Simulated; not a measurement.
Atom: chlorine atom, Cl, net charge 0, doublet state.

Property: ionisation energy (to the triplet state of charge +1; each state is the SCF solution reached for its spin), in eV. Valence correlation only, unless marked. Open shells are spin-unrestricted. No spin-orbit coupling. Non-relativistic. CBS(X,Y): correlation extrapolated as X^-3; Hartree-Fock from the larger set.

```json
[
 {"level": "CCSD/aug-cc-pV(T+d)Z", "program": "unnamed code", "ionisation energy (eV)": "[?]"},
 {"level": "CCSD(T)/CBS(aug-cc-pV(T+d)Z,aug-cc-pV(Q+d)Z)", "program": "unnamed code", "ionisation energy (eV)": "[?]"}
]
```

### Question
What belongs in the gaps?

### Answer

- CCSD/aug-cc-pV(T+d)Z, ionisation energy (eV): 12.73
- CCSD(T)/CBS(aug-cc-pV(T+d)Z,aug-cc-pV(Q+d)Z), ionisation energy (eV): 12.99

The program is a quantum-chemistry and plane-wave code.
